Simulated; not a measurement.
## A correction line for wB97X/6-31G* (spherical functions): atomisation enthalpy at 298 K

The atomisation enthalpy at 298 K in kJ/mol of 6 carbon molecules: x at wB97X/6-31G* (spherical functions), y from tabulated heats of molecules and atoms (Active Thermochemical Tables, CRC Handbook of Chemistry and Physics). Shapes, held fixed at every level: PBE0-D4/def2-TZVP. Flexible molecules stand in one conformer, not always the lowest. Computed values hold a harmonic thermal term (B3LYP/6-31G*, PBE/def2-SVP, PBE0-D4/def2-TZVP) and the atoms' spin-orbit lowering. Programs: an electronic-structure code.

```
                molecule  x (kJ/mol)  y (kJ/mol)
C3H7Cl (1-chloropropane)        3938        3930
    C4H6 (1,3-butadiene)        4051        4065
 C3H7F (1-fluoropropane)        4059           ?
      C4H8 (cyclobutane)        4608        4584
         C4H8 (1-butene)        4610        4612
   C5H8 (2,3-pentadiene)        5192        5195
```

**Question.** Fit y = c + s·x to the known rows and predict y for C3H7F.

**Answer.** 
1. Means of the 5 rows: x = 4479.80, y = 4477.2.
2. Σ(Δx)² = 1018033, Σ(Δx·Δy) = 1015684, so the slope is 1015684/1018033 = 0.99769.
3. Intercept: 4477.2 − (0.99769) × 4479.80 = 7.7. The largest residual of the fit is 21.
4. C3H7F: 7.7 + 0.99769 × 4059 = 4057 kJ/mol.

The tabulated heats give 4042 kJ/mol, so the prediction is off by +15 kJ/mol, within the largest residual. Uncorrected, wB97X/6-31G* (spherical functions) misses C3H7F by +17 kJ/mol, and the other rows by 10 on average. The line doesn't help this one. Left out in turn, the other rows are missed by 19 kJ/mol on average, worse than no correction. The heats of C3H7Cl (1-chloropropane), C3H7F (1-fluoropropane) come from older tables and can be uncertain by 10 kJ/mol or more.

Timing: 34 timed runs behind this took 0.24 s to 3.3 min of wall time each (median 21 s), on 1 to 2 threads of various Arm Neoverse and Intel Xeon processors (where recorded). Launch command of the longest: `dft run in.yaml --threads 2 --pin off --events-out ev --progress --plain --max-ram 4352MiB`. Some hosts were shared, so the times are rough. The program was a development build.
